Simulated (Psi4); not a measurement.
# SiNH4O− (SMILES N[SiH-]O) at r2SCAN/cc-pVQZ (density fitting, sweep point 3)

Aim: the vertical ionisation energy of SiNH4O− at r2SCAN/cc-pVQZ (density fitting, sweep point 3), from 2 runs. 

Program for the calculation: Psi4 1.11.

**1. Starting point**

SiNH4O− has 7 atoms, charge -1, and is taken as a singlet. As SMILES, `N[SiH-]O`. The coordinates come from a GFN2-xTB relaxation. This is one conformer, not always the lowest.

Bond lengths: N1–Si2 1.835 Å, Si2–O3 1.697 Å, N1–H4 1.017 Å, N1–H5 1.016 Å, Si2–H6 1.554 Å, O3–H7 0.962 Å. Angles: N1–Si2–O3 100.2°, N1–Si2–H6 94.0°, O3–Si2–H6 101.8°, Si2–N1–H4 110.5°, Si2–N1–H5 109.5°, Si2–O3–H7 113.4°, H4–N1–H5 105.9°.

**2. The energy at r2SCAN/cc-pVQZ (density fitting, sweep point 3)**

Input file input.dat:

```
memory 1.6 GB

molecule geom {
  -1 1
  N     -0.940250     0.080330    -0.489950
  Si     0.408150     0.625000     0.628660
  O      1.725490    -0.181570    -0.074880
  H     -0.881470     0.565790    -1.381210
  H     -1.837290     0.339730    -0.090590
  H      0.007340    -0.353090     1.768080
  H      1.518040    -1.076200    -0.360110
  symmetry c1
}

set globals {
  basis                cc-pVQZ
  puream               true
  scf_type             df
  dft_radial_points    99
  dft_spherical_points 590
}

energy('r2scan')
```

On the command line:

```sh
$ psi4 input.dat output.dat -n 1
```

output.dat, cut to the lines that bear on the results:

```text
[...]
  Running in c1 symmetry.
[...]
  Nuclear repulsion =  108.376372008166953
[...]
  Multiplicity = 1
[...]
  Nalpha       = 17
  Nbeta        = 17
[...]
    Number of basis functions: 289
[...]
   @DF-RKS iter   1:  -421.30364042203792   -7.91101e-02   4.15104e-03 ADIIS/DIIS
[...]
   @DF-RKS iter   9:  -421.90626663979327   -2.23677e-07   5.48182e-07 DIIS
[...]
    Orbital Energies [Eh]
    ---------------------
    Doubly Occupied:
       1A    -65.615452     2A    -18.733607     3A    -13.932908
       4A     -4.969316     5A     -3.313556     6A     -3.312567
       7A     -3.308722     8A     -0.745692     9A     -0.602850
      10A     -0.285365    11A     -0.246436    12A     -0.215142
      13A     -0.123790    14A     -0.104817    15A     -0.069233
      16A     -0.053065    17A      0.063341
[...]
  @DF-RKS Final Energy:  -421.90626663979327
   => Energetics <=
    Nuclear Repulsion Energy =            108.3763720081669533
    One-Electron Energy =                -804.9781842591955865
    Two-Electron Energy =                 312.7590209817992104
    DFT Exchange-Correlation Energy =     -38.0634753705638715
    Empirical Dispersion Energy =           0.0000000000000000
    VV10 Nonlocal Energy =                  0.0000000000000000
    Total Energy =                       -421.9062666397932730
[...]
 Multipole Moments:
 ------------------------------------------------------------------------------------
     Multipole            Electronic (a.u.)      Nuclear  (a.u.)        Total (a.u.)
 ------------------------------------------------------------------------------------
 L = 1.  Multiply by 2.5417464519 to convert [e a0] to [Debye]
 Dipole X            :          2.1568662           -2.5989123           -0.4420461
 Dipole Y            :          0.6131841           -1.4022256           -0.7890415
 Dipole Z            :         -0.3512103           -0.6211001           -0.9723104
 Magnitude           :                                                    1.3279227
[...]
```

Wall time 79 s (1 thread of Intel Xeon 6975P-C (Granite Rapids), shared host); peak memory 1.5 GiB.

**3. Doublet neutral SiNH4O, same level**

Input file h4nosi.dat:

```
memory 1.6 GB

molecule geom {
  0 2
  N     -0.940250     0.080330    -0.489950
  Si     0.408150     0.625000     0.628660
  O      1.725490    -0.181570    -0.074880
  H     -0.881470     0.565790    -1.381210
  H     -1.837290     0.339730    -0.090590
  H      0.007340    -0.353090     1.768080
  H      1.518040    -1.076200    -0.360110
  symmetry c1
}

set reference uks
set puream true
set scf_type df
set dft_radial_points 99
set dft_spherical_points 590
set maxiter 150

energy('r2scan/cc-pVQZ')
```

On the command line:

```sh
$ psi4 -n 1 h4nosi.dat h4nosi.out
```

h4nosi.out, cut to the lines that bear on the results:

```text
[...]
  Running in c1 symmetry.
[...]
  Nuclear repulsion =  108.376372008166953
[...]
  Multiplicity = 2
[...]
  Nalpha       = 17
  Nbeta        = 16
[...]
    Number of basis functions: 289
[...]
   @DF-UKS iter   1:  -421.37488958303840   -1.50359e-01   3.91826e-03 ADIIS/DIIS
[...]
   @DF-UKS iter  10:  -421.87245115287948   -4.10800e-07   7.89117e-07 DIIS
[...]
   @S^2 Observed:                7.557472030E-01
[...]
    Orbital Energies [Eh]
    ---------------------
    Alpha Occupied:
       1A    -65.885309     2A    -18.940318     3A    -14.158793
       4A     -5.236648     5A     -3.581333     6A     -3.579459
       7A     -3.578652     8A     -0.951750     9A     -0.821854
      10A     -0.507440    11A     -0.457130    12A     -0.431601
      13A     -0.343141    14A     -0.316653    15A     -0.291597
      16A     -0.269908    17A     -0.208066
    Alpha Virtual:
      18A     -0.010384    19A     -0.005913    20A      0.052741
      21A      0.078640    22A      0.081984    23A      0.101812
      24A      0.140943    25A      0.163925    26A      0.177697
[...]
  @DF-UKS Final Energy:  -421.87245115287948
   => Energetics <=
    Nuclear Repulsion Energy =            108.3763720081669533
    One-Electron Energy =                -797.3870526218689747
    Two-Electron Energy =                 304.9679827612620784
    DFT Exchange-Correlation Energy =     -37.8297533004395419
    Empirical Dispersion Energy =           0.0000000000000000
    VV10 Nonlocal Energy =                  0.0000000000000000
    Total Energy =                       -421.8724511528794778
[...]
 Multipole Moments:
 ------------------------------------------------------------------------------------
     Multipole            Electronic (a.u.)      Nuclear  (a.u.)        Total (a.u.)
 ------------------------------------------------------------------------------------
 L = 1.  Multiply by 2.5417464519 to convert [e a0] to [Debye]
 Dipole X            :          1.9408617           -2.5989123           -0.6580506
 Dipole Y            :          1.6090768           -1.4022256            0.2068512
 Dipole Z            :          0.4006111           -0.6211001           -0.2204890
 Magnitude           :                                                    0.7241778
[...]
```

It took 2.2 min on 1 thread of Intel Xeon 6975P-C (Granite Rapids), shared host; peak memory 1.5 GiB.

**4. Outcome**

Level: r2SCAN/cc-pVQZ (density fitting, sweep point 3).

| quantity | value |
| --- | --- |
| singlet SiNH4O−: total energy | -421.90627 Eh |
| singlet SiNH4O−: HOMO energy | 1.72 eV |
| singlet SiNH4O−: LUMO energy | 4.93 eV |
| singlet SiNH4O−: HOMO–LUMO gap (to an unbound level, set by the basis) | 3.20 eV |
| doublet neutral SiNH4O: total energy | -421.87245 Eh |
| doublet neutral SiNH4O: dipole moment | 1.84 D |
| doublet neutral SiNH4O: HOMO energy (highest over α and β) | -5.66 eV |
| doublet neutral SiNH4O: LUMO energy (lowest over α and β) | -3.38 eV |
| doublet neutral SiNH4O: ⟨S²⟩ | 0.756 |
| vertical detachment energy (to the doublet neutral) | 0.920 eV |

What this shows: The vertical ionisation energy comes to 0.92 eV (21.2 kcal/mol). −ε(HOMO) before ionisation, -1.72 eV, is 2.64 eV below this ionisation energy. The HOMO (singlet SiNH4O−) lies at positive energy, 1.72 eV, as semi-local functionals often give for anions; only total energies tell whether the electron is bound.
